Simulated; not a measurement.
Cost against result

The pair of CH3F (SMILES CF, atoms 1–5) and OCS (SMILES O=C=S, atoms 6–8), both closed shells, in one local arrangement (a lower one may exist), relaxed at PBE0-D4/def2-TZVP:

C1  (-0.030, 0.060, -1.489)
F2  (0.292, 0.906, -0.450)
H3  (-0.840, 0.505, -2.071)
H4  (-0.348, -0.900, -1.077)
H5  (0.851, -0.078, -2.120)
O6  (0.431, 1.020, 2.701)
C7  (0.069, -0.037, 2.426)
S8  (-0.423, -1.476, 2.079)
(Å)

Interaction energies are counterpoise-corrected; the time is that of the whole pair.

Program: an electronic-structure code. Basis: as named in each row. Cores are frozen in the correlated methods. B3LYP uses VWN-RPA correlation. Extrapolation: Hartree–Fock as exp(−7.88 √X), correlation as X^−2.97.

Times are rough, for one single point on 4 threads of a shared host (Arm Neoverse V1).

The estimate by CCSD(T) at an estimated basis limit (MP2 extrapolated from triple and quadruple zeta, plus CCSD(T) − MP2 in triple zeta) is -1.51 kcal/mol.

| method | basis | time (s) | interaction energy (kcal/mol) | method less estimate |
| --- | --- | --- | --- | --- |
| HF | STO-3G | under 1 | -0.15 | 1.36 |
| PBE-D4 | STO-3G | under 1 | -1.23 | 0.28 |
| SPW92 | def2-SVP | under 1 | -2.00 | -0.49 |
| B3LYP-D4 | 6-31G | under 1 | -2.07 | -0.56 |
| PBE-D4 | def2-SVP | under 1 | -1.53 | -0.02 |
| PBE0-D4 | def2-SVP | under 1 | -1.51 | 0.00 |
| PBE-D4 | def2-TZVPPD | 2 | -1.54 | -0.03 |
| revPBE-D4 | def2-TZVPPD | 2 | -1.24 | 0.28 |
| BLYP-D4 | def2-TZVPPD | 2 | -1.30 | 0.22 |
| CCSD(T) | def2-SVP | 2 | -0.47 | 1.04 |
| PBE0-D4 | def2-TZVPPD | 3 | -1.45 | 0.07 |
| B3LYP-D4 | def2-TZVPPD | 3 | -1.44 | 0.07 |
| HSE06-D4 | def2-TZVPPD | 3 | -1.43 | 0.08 |
| wB97M-V | def2-SVP | 3 | -1.50 | 0.01 |
| r2SCAN-D4 | def2-TZVPPD | 4 | -1.51 | 0.00 |
| B2PLYP | def2-TZVPPD | 6 | -0.61 | 0.90 |
| wB97X-V | def2-TZVPPD | 6 | -1.59 | -0.08 |
| wB97M-V | def2-TZVPPD | 8 | -1.51 | 0.00 |
| B97M-V | def2-TZVPPD | 8 | -1.47 | 0.04 |
| MP2 | def2-QZVPPD | 16 | -1.50 | 0.02 |
| CCSD(T) | def2-TZVPPD | 150 | -1.30 | 0.21 |

The T1 diagnostic stays at or below 0.020.
